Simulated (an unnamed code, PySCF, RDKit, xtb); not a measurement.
# Isomers of C4H7FO, a sample narrowed down

A sample of isomers of C4H7FO is drawn. Aim: find which of them has the lowest free energy at 298.15 K, then its properties. The sample is small against all isomers, and the most stable one of this formula need not be in it.

The funnel: GFN2-xTB relaxations, single points with a density functional, relaxations at r2SCAN-D4/def2-SVP, harmonic vibrations (at GFN2-xTB), and a last energy at a higher level. All values are calculated.

## 1. Possible bonding patterns

Isomers were taken from a list of plausible structures; this is a sample, not all of them. That gives 14 candidates.

```
label                SMILES     spin
 c113               C=CCOCF  singlet
 c246         FCC[C@@H]1CO1  singlet
 c360         CC[C@H](F)C=O  singlet
 c365     CO[C@@H]1C[C@H]1F  singlet
 c414    C[C@@H]1OC[C@@H]1F  singlet
 c548           C/C=C(\F)OC  singlet
 c606  C[C@@H](F)[C@@H]1CO1  singlet
 c738         FC[C@@H]1CCO1  singlet
 c749         C[C@H](C=O)CF  singlet
 c828             C=C(F)CCO  singlet
 c831         F[C@@H]1CCCO1  singlet
 c847           C/C=C(/F)OC  singlet
 c857         F[C@@H]1CCOC1  singlet
 c951           C/C=C(/F)CO  singlet
```

Candidates are built by distance geometry, with a force field where one applies, in up to four conformers (letters a to d).

## 2. First filter: tight binding

All 34 starts are relaxed the same way. One of them, c738a (taken from a list of plausible isomers, embedded by distance geometry and MMFF94), in full:

File start.xyz:

```xyz
13
c738a
C     -0.037879     1.342602    -1.505890
C     -0.208627    -0.111308    -1.026750
C     -1.312481    -0.375582    -0.058039
C     -0.204407    -1.003394     0.852058
F     -1.109397     1.673762    -2.258188
O      0.816223    -0.480623    -0.035816
H      0.000940     2.038250    -0.677481
H      0.822732     1.433404    -2.127311
H     -0.216623    -0.825562    -1.831639
H     -2.119478    -1.026843    -0.302287
H     -1.742494     0.541263     0.426054
H     -0.235016    -2.090886     0.908798
H     -0.086282    -0.546471     1.855164
```

Launch:

```
$ xtb start.xyz --gfn 2 --opt
```

Log, cut to the lines that bear on the results:

```text
* xtb version 6.7.1
[...]
          :  # basis functions                  31          :
[...]
          :  # electrons                        36          :
[...]
          :  Hamiltonian                  GFN2-xTB          :
[...]
          :  net charge                          0          :
          :  unpaired electrons                  0          :
[...]
   *** convergence criteria satisfied after 10 iterations ***
[...]
   *** GEOMETRY OPTIMIZATION CONVERGED AFTER 11 ITERATIONS ***
[...]
   *** convergence criteria satisfied after 3 iterations ***
[...]
         ::                     SUMMARY                     ::
         :::::::::::::::::::::::::::::::::::::::::::::::::::::
         :: total energy             -20.904557238221 Eh    ::
         :: gradient norm              0.000307173636 Eh/a0 ::
         :: HOMO-LUMO gap              9.828818535300 eV    ::
         ::.................................................::
         :: SCC energy               -21.081174898220 Eh    ::
         :: -> isotropic ES            0.033520172053 Eh    ::
         :: -> anisotropic ES          0.001114617613 Eh    ::
         :: -> anisotropic XC         -0.001886221202 Eh    ::
         :: -> dispersion             -0.006532532976 Eh    ::
         :: repulsion energy           0.176617659998 Eh    ::
         :: add. restraining           0.000000000000 Eh    ::
         :: total charge               0.000000000000 e     ::
         :::::::::::::::::::::::::::::::::::::::::::::::::::::
[...]
        18        2.0000           -0.4101191             -11.1599 (HOMO)
        19                         -0.0489167              -1.3311 (LUMO)
[...]
          | TOTAL ENERGY              -20.904557238221 Eh   |
          | GRADIENT NORM               0.000307173636 Eh/α |
          | HOMO-LUMO GAP               9.828818535300 eV   |
           -------------------------------------------------
[...]
```

## 3. Distinct minima at GFN2-xTB

34 of the 34 relaxations converged. 34 distinct structures remain, the lowest 22 here:

```csv
label,start,SMILES after,spin,energy (kcal/mol)
c831b,drawn,F[C@@H]1CCCO1,singlet,0.0
c831a,drawn,F[C@@H]1CCCO1,singlet,0.2
c857a,drawn,F[C@@H]1CCOC1,singlet,7.0
c749c,drawn,C[C@H](C=O)CF,singlet,22.2
c749a,drawn,C[C@H](C=O)CF,singlet,22.9
c414a,drawn,C[C@@H]1OC[C@@H]1F,singlet,22.9
c749b,drawn,C[C@H](C=O)CF,singlet,23.1
c847a,drawn,C/C=C(/F)OC,singlet,23.1
c360c,drawn,CC[C@H](F)C=O,singlet,23.5
c548a,drawn,C/C=C(\F)OC,singlet,23.5
c360b,drawn,CC[C@H](F)C=O,singlet,23.6
c606a,drawn,C[C@@H](F)[C@@H]1CO1,singlet,23.7
c749d,drawn,C[C@H](C=O)CF,singlet,23.8
c360a,drawn,CC[C@H](F)C=O,singlet,23.8
c548b,drawn,C/C=C(\F)OC,singlet,24.3
c738a,drawn,FC[C@@H]1CCO1,singlet,24.7
c246a,drawn,FCC[C@@H]1CO1,singlet,25.1
c246b,drawn,FCC[C@@H]1CO1,singlet,25.4
c246d,drawn,FCC[C@@H]1CO1,singlet,25.7
c738c,drawn,FC[C@@H]1CCO1,singlet,25.9
c738b,drawn,FC[C@@H]1CCO1,singlet,25.9
c606b,drawn,C[C@@H](F)[C@@H]1CO1,singlet,26.0
```

## 4. Single points on the low minima

A choice of the minima (the low ones first, few conformers of a pattern, up to a cap) and the lowest that fell apart get a single point at r2SCAN-D4/def2-SVP on the tight-binding geometry, and one at HF/STO-3G for comparison. The lowest singlets are also tried as triplets at the same geometry (label ending in t). Within 30 kcal/mol but not screened, among others: c749b, c749d, c360a, c246d, c738b, c606b, c246c, c360d. The first, c831b:

File input.yaml:

```yaml
basis:
  gaussian:
    orbitals: def2-SVP
crystal:
  periodic: [false, false, false]
  atoms:
    - {symbol: C, position_ang: [-0.363007, -1.364672, 0.143915]}
    - {symbol: C, position_ang: [0.315268, -0.679750, -1.055721]}
    - {symbol: C, position_ang: [-0.437786, 0.652616, -1.174665]}
    - {symbol: C, position_ang: [-1.183974, 0.732515, 0.161524]}
    - {symbol: F, position_ang: [0.544738, -1.406016, 1.199592]}
    - {symbol: O, position_ang: [-1.456587, -0.621963, 0.501668]}
    - {symbol: H, position_ang: [-0.664508, -2.405684, -0.012983]}
    - {symbol: H, position_ang: [0.229760, -1.286749, -1.953509]}
    - {symbol: H, position_ang: [1.369890, -0.533986, -0.827368]}
    - {symbol: H, position_ang: [-1.150451, 0.616242, -1.997750]}
    - {symbol: H, position_ang: [0.227319, 1.499475, -1.320692]}
    - {symbol: H, position_ang: [-0.556618, 1.190063, 0.936187]}
    - {symbol: H, position_ang: [-2.138820, 1.253235, 0.108669]}
hamiltonian:
  xc: {name: r2SCAN}
  dispersion: d4
scf:
  lower_state_search: off
```

Launch:

```
$ dft run input.yaml --threads 2 --pin off --max-ram 4350MiB --events-out events.jsonl --progress --plain --runs-dir runs
```

Log, cut to the lines that bear on the results:

```text
Warning: RAYON_NUM_THREADS=2 ignored (pool sized by the plan → 2); use --threads N
Functional definition: r2SCAN
  name "r2SCAN"
[...]
1329 factors; their error is unknown
[...]
mean field -9014.39538673 eV, -331.2729202856 hartree, gradient 7.5e-6 eV, S^2 0.000000; 0 other end points of the search recorded, 0 dependent functions left out
reference -9014.39539600 eV, -331.2729206263 hartree; 24, 24 occupied and 95, 95 virtual orbitals, 1329 factors
Total energy: -9014.45824962 eV, -331.2752304542 hartree
Checks for a lower state left out: stability, starts, cluster_reference, orbital_swaps, neighbouring_geometries, increment
```

It took 1.7 s on 2 threads of Intel Xeon at 2.70GHz, shared host.

Relative energies in kcal/mol, each column from its lowest structure that stays in one piece:

```csv
label,SMILES,spin,GFN2-xTB,HF/STO-3G,r2SCAN-D4/def2-SVP
c831a,F[C@@H]1CCCO1,singlet,0.2,0.7,0.0
c831b,F[C@@H]1CCCO1,singlet,0.0,0.0,1.1
c360b,CC[C@H](F)C=O,singlet,23.6,35.9,9.8
c749c,C[C@H](C=O)CF,singlet,22.2,36.7,10.3
c360c,CC[C@H](F)C=O,singlet,23.5,36.5,10.3
c749a,C[C@H](C=O)CF,singlet,22.9,36.7,10.5
c857a,F[C@@H]1CCOC1,singlet,7.0,5.7,12.3
c548b,C/C=C(\F)OC,singlet,24.3,40.8,20.0
c847a,C/C=C(/F)OC,singlet,23.1,41.4,21.8
c548a,C/C=C(\F)OC,singlet,23.5,41.2,22.0
c414a,C[C@@H]1OC[C@@H]1F,singlet,22.9,25.0,26.7
c606a,C[C@@H](F)[C@@H]1CO1,singlet,23.7,42.9,29.6
c738a,FC[C@@H]1CCO1,singlet,24.7,29.6,32.2
c246a,FCC[C@@H]1CO1,singlet,25.1,44.4,32.8
c246b,FCC[C@@H]1CO1,singlet,25.4,44.5,33.3
c738c,FC[C@@H]1CCO1,singlet,25.9,30.1,33.7
c360bt,CC[C@H](F)C=O,triplet,–,–,88.6
c831at,F[C@@H]1CCCO1,triplet,–,–,188.5
```

Measured from c831a, GFN2-xTB misplaces c360b by 14 kcal/mol against r2SCAN-D4/def2-SVP, so minima dropped on its energies alone could hide the lowest isomer.

## 5. Refinement at r2SCAN-D4/def2-SVP

5 candidates are relaxed at r2SCAN-D4/def2-SVP (chosen among the lowest in one piece, one conformer a pattern). The first, c831a:

File input.yaml:

```yaml
crystal:
  periodic: [false, false, false]
  atoms:
    - {symbol: C, position_ang: [-0.887623, 1.175618, 0.021748]}
    - {symbol: C, position_ang: [-0.133929, 0.751554, -1.234863]}
    - {symbol: C, position_ang: [-0.231592, -0.770933, -1.122912]}
    - {symbol: C, position_ang: [-0.251507, -0.994519, 0.395512]}
    - {symbol: F, position_ang: [-2.253368, 1.167496, -0.256988]}
    - {symbol: O, position_ang: [-0.604086, 0.256479, 0.995170]}
    - {symbol: H, position_ang: [-0.677554, 2.185247, 0.391886]}
    - {symbol: H, position_ang: [0.898764, 1.092260, -1.165242]}
    - {symbol: H, position_ang: [-0.594908, 1.151184, -2.134247]}
    - {symbol: H, position_ang: [0.598499, -1.284697, -1.601373]}
    - {symbol: H, position_ang: [-1.165911, -1.113637, -1.566951]}
    - {symbol: H, position_ang: [0.732522, -1.272786, 0.785619]}
    - {symbol: H, position_ang: [-0.980109, -1.751742, 0.696038]}
basis:
  gaussian:
    orbitals: def2-SVP
scf:
  lower_state_search: off
hamiltonian:
  xc: r2scan
  dispersion: d4
relax:
  f_tol: 0.006
magnetization:
  spin_polarized: false
```

Launch:

```
$ dft run input.yaml --threads 2 --pin off --max-ram 4350MiB --events-out events.jsonl --progress --plain --runs-dir runs
```

Log:

```text
Warning: RAYON_NUM_THREADS=2 ignored (pool sized by the plan → 2); use --threads N
The last accepted step is kept in runs//last_step.txt (removed where the run ends without a failure and the disk answers)
[... 2 set-up lines as earlier in the session ...]
  parameter k0 = 0.174
  parameter k1 = 0.065
  parameter a1 = 4.9479
  exchange = r2scan_x(k0 = k0, k1 = k1, a1 = a1)
  correlation = r2scan_c
these checks for a lower state are left out or cut short: stability, starts, cluster_reference, orbital_swaps, neighbouring_geometries, increment
1329 factors; their error is unknown
mean field evaluation 1: about -9007.7860 eV, gradient 5.4e1 eV
mean field evaluation 2: about -9004.0457 eV, gradient 6.7e1 eV
mean field evaluation 4: about -9014.4967 eV, gradient 3.7e0 eV
mean field evaluation 8: about -9014.5216 eV, gradient 6.1e-2 eV
mean field evaluation 16: about -9014.4430 eV, gradient 7.1e-5 eV
mean field -9014.44303525 eV, -331.2746713367 hartree, gradient 6.1e-6 eV, S^2 0.000000; 0 other end points of the search recorded, 0 dependent functions left out
the calculation of the forces begins
reference -9014.44304451 eV, -331.2746716767 hartree; 24, 24 occupied and 95, 95 virtual orbitals, 1329 factors
relax step   1: F+E_penalty+E_count = -9014.50615272 eV  Δ(F+E_penalty+E_count) = +0.000e0 eV  max|allowed force component| = 5.659e-1 eV/Å  Δτ_max = 0.0000 Å  (18 SCF iters, accepted)
these checks for a lower state are left out or cut short: stability, starts, cluster_reference, orbital_swaps, neighbouring_geometries, increment
1329 factors; their error is unknown
mean field -9014.46854494 eV, -331.2756088002 hartree, gradient 2.7e-6 eV, S^2 0.000000; 0 other end points of the search recorded, 0 dependent functions left out
the calculation of the forces begins
reference -9014.46855423 eV, -331.2756091417 hartree; 24, 24 occupied and 95, 95 virtual orbitals, 1329 factors
relax step   2: F+E_penalty+E_count = -9014.53167833 eV  Δ(F+E_penalty+E_count) = -2.553e-2 eV  max|allowed force component| = 2.249e-1 eV/Å  Δτ_max = 0.0316 Å  (20 SCF iters, accepted)
these checks for a lower state are left out or cut short: stability, starts, cluster_reference, orbital_swaps, neighbouring_geometries, increment
1329 factors; their error is unknown
mean field evaluation 32: about -9014.5512 eV, gradient 8.5e-3 eV
mean field -9014.47361938 eV, -331.2757952825 hartree, gradient 2.8e-6 eV, S^2 0.000000; 0 other end points of the search recorded, 0 dependent functions left out
the calculation of the forces begins
reference -9014.47362869 eV, -331.2757956247 hartree; 24, 24 occupied and 95, 95 virtual orbitals, 1329 factors
relax step   3: F+E_penalty+E_count = -9014.53676280 eV  Δ(F+E_penalty+E_count) = -5.084e-3 eV  max|allowed force component| = 8.329e-2 eV/Å  Δτ_max = 0.0320 Å  (20 SCF iters, accepted)
[... 5 lines left out ...]
relax step   4: F+E_penalty+E_count = -9014.53849855 eV  Δ(F+E_penalty+E_count) = -1.736e-3 eV  max|allowed force component| = 7.372e-2 eV/Å  Δτ_max = 0.0338 Å  (19 SCF iters, accepted)
[... 5 lines left out ...]
relax step   5: F+E_penalty+E_count = -9014.53961277 eV  Δ(F+E_penalty+E_count) = -1.114e-3 eV  max|allowed force component| = 4.962e-2 eV/Å  Δτ_max = 0.0209 Å  (20 SCF iters, accepted)
[... 5 lines left out ...]
relax step   6: F+E_penalty+E_count = -9014.53997101 eV  Δ(F+E_penalty+E_count) = -3.582e-4 eV  max|allowed force component| = 3.165e-2 eV/Å  Δτ_max = 0.0147 Å  (20 SCF iters, accepted)
[... 6 lines left out ...]
relax step   7: F+E_penalty+E_count = -9014.53991830 eV  Δ(F+E_penalty+E_count) = +5.271e-5 eV  max|allowed force component| = 4.287e-2 eV/Å  Δτ_max = 0.0177 Å  (20 SCF iters, rejected (line search))
[... 5 lines left out ...]
relax step   8: F+E_penalty+E_count = -9014.54010232 eV  Δ(F+E_penalty+E_count) = -1.313e-4 eV  max|allowed force component| = 1.005e-2 eV/Å  Δτ_max = 0.0085 Å  (20 SCF iters, accepted)
these checks for a lower state are left out or cut short: stability, starts, cluster_reference, orbital_swaps, neighbouring_geometries, increment
1329 factors; their error is unknown
mean field -9014.47697048 eV, -331.2759184331 hartree, gradient 2.3e-6 eV, S^2 0.000000; 0 other end points of the search recorded, 0 dependent functions left out
the calculation of the forces begins
reference -9014.47697979 eV, -331.2759187752 hartree; 24, 24 occupied and 95, 95 virtual orbitals, 1329 factors
relax step   9: F+E_penalty+E_count = -9014.54012624 eV  Δ(F+E_penalty+E_count) = -2.392e-5 eV  max|allowed force component| = 4.353e-3 eV/Å  Δτ_max = 0.0040 Å  (21 SCF iters, accepted)
Total energy: -9014.54013555 eV, -331.2782397067 hartree
Atom 0 at    -0.915848     1.178560     0.002092 Å, force    -0.002137     0.004353    -0.000383 eV/Å
Atom 1 at    -0.113002     0.748615    -1.213200 Å, force    -0.000212    -0.000467     0.001730 eV/Å
Atom 2 at    -0.271309    -0.770399    -1.118720 Å, force    -0.000280    -0.000643    -0.000553 eV/Å
Atom 3 at    -0.224511    -0.990611     0.394838 Å, force    -0.000117     0.000091     0.001649 eV/Å
Atom 4 at    -2.270008     1.146404    -0.334698 Å, force     0.001521    -0.000753     0.000720 eV/Å
Atom 5 at    -0.653494     0.249163     0.986267 Å, force     0.000387    -0.002803    -0.002376 eV/Å
Atom 6 at    -0.713315     2.187428     0.397698 Å, force     0.000937    -0.001537    -0.000088 eV/Å
Atom 7 at     0.939649     1.050962    -1.080584 Å, force     0.000983     0.000325     0.001080 eV/Å
Atom 8 at    -0.495332     1.190955    -2.143731 Å, force    -0.001094     0.000437    -0.002115 eV/Å
Atom 9 at     0.505352    -1.332686    -1.657229 Å, force     0.000500    -0.000304    -0.000279 eV/Å
Atom 10 at    -1.254113    -1.062150    -1.520684 Å, force    -0.000449     0.000328    -0.000119 eV/Å
Atom 11 at     0.799500    -1.201784     0.752336 Å, force    -0.000566     0.000766     0.000313 eV/Å
Atom 12 at    -0.884371    -1.802935     0.739011 Å, force     0.000528     0.000208     0.000420 eV/Å
Dipole moment:     0.414774    -0.147736    -0.269503 e Å
Checks for a lower state left out: stability, starts, cluster_reference, orbital_swaps, neighbouring_geometries, increment
```

Run time: 20 s. Hardware: 2 threads of Intel Xeon at 2.70GHz, shared host.

Energy change by step (eV): 0.0000, -0.0255, -0.0306, -0.0323, -0.0335, -0.0338, -0.0338, -0.0339, -0.0340.

After the run. Bond lengths: C1–C2 1.519 Å, C2–C3 1.530 Å, C3–C4 1.530 Å, C1–F5 1.396 Å, C1–O6 1.379 Å, C4–O6 1.439 Å, C1–H7 1.102 Å, C2–H8 1.103 Å, C2–H9 1.099 Å, C3–H10 1.100 Å, C3–H11 1.101 Å, C4–H12 1.105 Å, C4–H13 1.102 Å. Some angles: C1–C2–C3 100.2°, C2–C1–F5 108.3°, C2–C1–O6 106.2°, F5–C1–O6 110.0°, C2–C3–C4 101.6°, C3–C4–O6 105.9°, C1–O6–C4 110.1°, C1–C2–H8 109.3°, C1–C2–H9 112.3°, C3–C2–H8 111.3°.

## 6. Ranking at r2SCAN-D4/def2-SVP

```csv
label,spin,r2SCAN-D4/def2-SVP (kcal/mol),"r2SCAN-D4/def2-SVP, relaxed (kcal/mol)",time
c831a,singlet,0.0,0.0,20 s
c360b,singlet,9.8,9.5,31 s
c749c,singlet,10.3,9.8,28 s
c857a,singlet,12.3,10.6,77 s
c548b,singlet,20.0,19.7,13 s
```

c831a: Bond lengths: C1–C2 1.519 Å, C2–C3 1.530 Å, C3–C4 1.530 Å, C1–F5 1.396 Å, C1–O6 1.379 Å, C4–O6 1.439 Å, C1–H7 1.102 Å, C2–H8 1.103 Å, C2–H9 1.099 Å, C3–H10 1.100 Å, C3–H11 1.101 Å, C4–H12 1.105 Å, C4–H13 1.102 Å. Some angles: C1–C2–C3 100.2°, C2–C1–F5 108.3°, C2–C1–O6 106.2°, F5–C1–O6 110.0°, C2–C3–C4 101.6°, C3–C4–O6 105.9°, C1–O6–C4 110.1°, C1–C2–H8 109.3°, C1–C2–H9 112.3°, C3–C2–H8 111.3°.

c360b: Bond lengths: C1–C2 1.522 Å, C2–C3 1.518 Å, C3–C4 1.518 Å, C3–F5 1.388 Å, C4–O6 1.204 Å, C1–H7 1.100 Å, C1–H8 1.100 Å, C1–H9 1.102 Å, C2–H10 1.104 Å, C2–H11 1.103 Å, C3–H12 1.110 Å, C4–H13 1.125 Å. Some angles: C1–C2–C3 112.7°, C2–C3–C4 112.7°, C2–C3–F5 110.6°, C4–C3–F5 108.1°, C3–C4–O6 123.4°, C1–C2–H10 110.6°, C1–C2–H11 111.9°, C3–C2–H10 108.0°, C3–C2–H11 106.7°, C2–C1–H7 110.6°.

c749c: Bond lengths: C1–C2 1.532 Å, C2–C3 1.510 Å, C2–C4 1.518 Å, C4–F5 1.384 Å, C3–O6 1.207 Å, C1–H7 1.099 Å, C1–H8 1.102 Å, C1–H9 1.101 Å, C2–H10 1.110 Å, C3–H11 1.126 Å, C4–H12 1.102 Å, C4–H13 1.104 Å. Some angles: C1–C2–C3 110.9°, C1–C2–C4 112.8°, C3–C2–C4 110.7°, C2–C3–O6 124.5°, C2–C4–F5 109.4°, C1–C2–H10 107.8°, C3–C2–H10 105.8°, C4–C2–H10 108.5°, C2–C1–H7 109.7°, C2–C1–H8 110.8°.

c857a: Bond lengths: C1–C2 1.519 Å, C2–C3 1.525 Å, C1–C4 1.526 Å, C1–F5 1.394 Å, C3–O6 1.422 Å, C4–O6 1.422 Å, C1–H7 1.103 Å, C2–H8 1.103 Å, C2–H9 1.100 Å, C3–H10 1.101 Å, C3–H11 1.109 Å, C4–H12 1.105 Å, C4–H13 1.105 Å. Some angles: C1–C2–C3 100.4°, C2–C1–C4 102.6°, C2–C1–F5 108.5°, C4–C1–F5 109.2°, C2–C3–O6 104.4°, C1–C4–O6 106.9°, C3–O6–C4 109.2°, C1–C2–H8 109.8°, C1–C2–H9 111.8°, C3–C2–H8 110.6°.

## 7. Harmonic analysis of the finalists

The lowest few in one piece go on as finalists (c548b drops out). In this search the thermal terms come from GFN2-xTB at its own nearest minimum. The first, c831a:

File start.xyz:

```xyz
13
c831a
C     -0.915848     1.178560     0.002092
C     -0.113002     0.748615    -1.213200
C     -0.271309    -0.770399    -1.118720
C     -0.224511    -0.990611     0.394838
F     -2.270008     1.146404    -0.334698
O     -0.653494     0.249163     0.986267
H     -0.713315     2.187428     0.397698
H      0.939649     1.050962    -1.080584
H     -0.495332     1.190955    -2.143731
H      0.505352    -1.332686    -1.657229
H     -1.254113    -1.062150    -1.520684
H      0.799500    -1.201784     0.752336
H     -0.884371    -1.802935     0.739011
```

Launch:

```
$ xtb start.xyz --gfn 2 --ohess tight
```

Log, cut to the lines that bear on the results:

```text
[...]
         ::                     SUMMARY                     ::
         :::::::::::::::::::::::::::::::::::::::::::::::::::::
         :: total energy             -20.943674576393 Eh    ::
         :: gradient norm              0.000253746207 Eh/a0 ::
         :: HOMO-LUMO gap             11.532262229968 eV    ::
         ::.................................................::
         :: SCC energy               -21.123741126508 Eh    ::
         :: -> isotropic ES            0.035711296299 Eh    ::
         :: -> anisotropic ES          0.000800984458 Eh    ::
         :: -> anisotropic XC         -0.001701938615 Eh    ::
         :: -> dispersion             -0.006863216801 Eh    ::
         :: repulsion energy           0.180066550115 Eh    ::
         :: add. restraining           0.000000000000 Eh    ::
         :: total charge              -0.000000000000 e     ::
         :::::::::::::::::::::::::::::::::::::::::::::::::::::
[...]
          | TOTAL ENERGY              -20.943674576394 Eh   |
          | TOTAL ENTHALPY            -20.831049661632 Eh   |
          | TOTAL FREE ENERGY         -20.866906852434 Eh   |
          | GRADIENT NORM               0.000253761941 Eh/α |
[...]
```

## 8. Zero-point energy and free-energy terms

As xtb prints them, at 298.15 K, with its own treatment of low modes:

```
label         SMILES     spin  lowest mode (cm⁻¹)  zero-point (kcal/mol)  G − E (kcal/mol)
c831a  F[C@@H]1CCCO1  singlet                  89                   66.6              48.2
c360b  CC[C@H](F)C=O  singlet                  71                   64.4              44.7
c749c  C[C@H](C=O)CF  singlet                  68                   64.5              44.8
c857a  F[C@@H]1CCOC1  singlet                  69                   66.5              48.2
```

[end of part 1 of 2]
